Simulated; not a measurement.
# C3H2F2O: ranking of conformers, by script

The task is a ranking of conformers, for C3H2F2O. SMILES: O=CC(F)=CF.

All numbers are computed with the Python package of the program. Level of theory: Hartree-Fock/cc-pVDZ.

## (1) The system

The script builds its own geometries from the SMILES O=CC(F)=CF.

The script holds or builds the structure itself.

## (2) The script

The input, c3h2f2o.py:

```python
import dft
from rdkit import Chem
from rdkit.Chem import AllChem


def main() -> None:
    rd = Chem.AddHs(Chem.MolFromSmiles('O=CC(F)=CF'))
    ids = list(AllChem.EmbedMultipleConfs(rd, numConfs=20, randomSeed=768, pruneRmsThresh=0.4))
    field = [energy for _, energy in AllChem.MMFFOptimizeMoleculeConfs(rd)]
    distinct = {round(e, 2): i for i, e in zip(ids, field)}
    chosen = sorted(distinct.items())[:5]
    found = []
    for force_field, index in chosen:
        molecule = dft.Crystal.molecule()
        for atom, xyz in zip(rd.GetAtoms(), rd.GetConformer(index).GetPositions()):
            molecule = molecule.atom(atom.GetSymbol(), xyz.round(5).tolist())
        model = (
            molecule.calculation()
            .basis(gaussian='cc-pVDZ')
            .functional('hf')
        )
        found.append(model.run(threads=1).report['free_energy_ev'])
    print('conformer   MMFF (kcal/mol)   this level (kJ/mol)')
    for (force_field, index), e in zip(chosen, found):
        print(f'{index:9d} {force_field - chosen[0][0]:17.2f} {96.485332 * (e - min(found)):17.3f}')


if __name__ == '__main__':
    main()
```

## (3) What the engine is handed

The engine receives this input (first run):

```yaml
crystal:
  periodic: [false, false, false]
  atoms:
    - { symbol: O, position_ang: [-1.26802, -1.55992, -0.10479] }
    - { symbol: C, position_ang: [-0.74872, -0.79718, 0.70133] }
    - { symbol: C, position_ang: [0.18421, 0.27608, 0.31991] }
    - { symbol: F, position_ang: [0.66208, 1.02228, 1.33468] }
    - { symbol: C, position_ang: [0.53405, 0.49681, -0.94267] }
    - { symbol: F, position_ang: [1.38772, 1.4806, -1.28099] }
    - { symbol: H, position_ang: [-0.94945, -0.86585, 1.78293] }
    - { symbol: H, position_ang: [0.19812, -0.05282, -1.81041] }
basis:
  gaussian:
    orbitals: cc-pVDZ
hamiltonian:
  xc: hf
```

## (4) The run

Run with:

```console
$ python c3h2f2o.py
```

Standard output:

```text
conformer   MMFF (kcal/mol)   this level (kJ/mol)
        2              0.00             0.000
        0              0.66             7.008
        3              3.09             9.072
        1              3.36            13.483
```

It took 3.4 s on 1 thread of AMD EPYC 9B14 (Zen 4), shared host; peak memory 0.28 GiB.

## (5) Inputs of later runs

The engine's inputs for the other runs:

Run 2, against run 1:

```diff
@@ -4,8 +4,8 @@
-    - { symbol: O, position_ang: [-1.26802, -1.55992, -0.10479] }
-    - { symbol: C, position_ang: [-0.74872, -0.79718, 0.70133] }
-    - { symbol: C, position_ang: [0.18421, 0.27608, 0.31991] }
-    - { symbol: F, position_ang: [0.66208, 1.02228, 1.33468] }
-    - { symbol: C, position_ang: [0.53405, 0.49681, -0.94267] }
-    - { symbol: F, position_ang: [1.38772, 1.4806, -1.28099] }
-    - { symbol: H, position_ang: [-0.94945, -0.86585, 1.78293] }
-    - { symbol: H, position_ang: [0.19812, -0.05282, -1.81041] }
+    - { symbol: O, position_ang: [-1.96521, 1.05689, -0.74272] }
+    - { symbol: C, position_ang: [-0.78498, 0.74279, -0.6423] }
+    - { symbol: C, position_ang: [-0.30411, -0.2514, 0.33237] }
+    - { symbol: F, position_ang: [-1.23458, -0.81486, 1.12755] }
+    - { symbol: C, position_ang: [0.97799, -0.58387, 0.43204] }
+    - { symbol: F, position_ang: [1.93314, -0.04154, -0.34534] }
+    - { symbol: H, position_ang: [-0.01201, 1.19499, -1.28576] }
+    - { symbol: H, position_ang: [1.38976, -1.303, 1.12415] }
```

Run 3, against run 1:

```diff
@@ -4,8 +4,8 @@
-    - { symbol: O, position_ang: [-1.26802, -1.55992, -0.10479] }
-    - { symbol: C, position_ang: [-0.74872, -0.79718, 0.70133] }
-    - { symbol: C, position_ang: [0.18421, 0.27608, 0.31991] }
-    - { symbol: F, position_ang: [0.66208, 1.02228, 1.33468] }
-    - { symbol: C, position_ang: [0.53405, 0.49681, -0.94267] }
-    - { symbol: F, position_ang: [1.38772, 1.4806, -1.28099] }
-    - { symbol: H, position_ang: [-0.94945, -0.86585, 1.78293] }
-    - { symbol: H, position_ang: [0.19812, -0.05282, -1.81041] }
+    - { symbol: O, position_ang: [2.35086, 0.34508, -0.05058] }
+    - { symbol: C, position_ang: [1.26817, -0.15756, 0.22318] }
+    - { symbol: C, position_ang: [-0.01436, 0.37166, -0.27206] }
+    - { symbol: F, position_ang: [0.04879, 1.4617, -1.06096] }
+    - { symbol: C, position_ang: [-1.17429, -0.19571, 0.04227] }
+    - { symbol: F, position_ang: [-2.34464, 0.28978, -0.41151] }
+    - { symbol: H, position_ang: [1.19779, -1.04982, 0.86735] }
+    - { symbol: H, position_ang: [-1.33232, -1.06514, 0.66231] }
```

Run 4, against run 1:

```diff
@@ -4,8 +4,8 @@
-    - { symbol: O, position_ang: [-1.26802, -1.55992, -0.10479] }
-    - { symbol: C, position_ang: [-0.74872, -0.79718, 0.70133] }
-    - { symbol: C, position_ang: [0.18421, 0.27608, 0.31991] }
-    - { symbol: F, position_ang: [0.66208, 1.02228, 1.33468] }
-    - { symbol: C, position_ang: [0.53405, 0.49681, -0.94267] }
-    - { symbol: F, position_ang: [1.38772, 1.4806, -1.28099] }
-    - { symbol: H, position_ang: [-0.94945, -0.86585, 1.78293] }
-    - { symbol: H, position_ang: [0.19812, -0.05282, -1.81041] }
+    - { symbol: O, position_ang: [-1.49331, -1.24343, 0.45404] }
+    - { symbol: C, position_ang: [-1.23921, -0.05636, 0.29865] }
+    - { symbol: C, position_ang: [0.08774, 0.4813, -0.05938] }
+    - { symbol: F, position_ang: [0.1382, 1.82438, -0.17893] }
+    - { symbol: C, position_ang: [1.17634, -0.25476, -0.25881] }
+    - { symbol: F, position_ang: [1.19592, -1.59538, -0.15608] }
+    - { symbol: H, position_ang: [-2.01639, 0.71593, 0.42127] }
+    - { symbol: H, position_ang: [2.1507, 0.12833, -0.52077] }
```

## (6) The runs side by side

From the records of these 4 runs:

```csv
run,energy from run 1 (eV),SCF cycles,CPU time (s)
1,0.0000,16,0.78
2,0.0726,14,0.69
3,0.0940,16,0.72
4,0.1397,16,0.7
```

## (7) Results

| quantity | value |
| --- | --- |
| runs compared | 4 |
| lowest | run 1 |
| next above it by | 0.073 eV |

**Reading.** The structures are force-field minima, not relaxed at this level. The SMILES has no stereo marks, so cis and trans isomers can stand among them. Of those tried, run 1 is lowest; run 2 lies 0.073 eV above it. The conformers keep their force-field geometries.
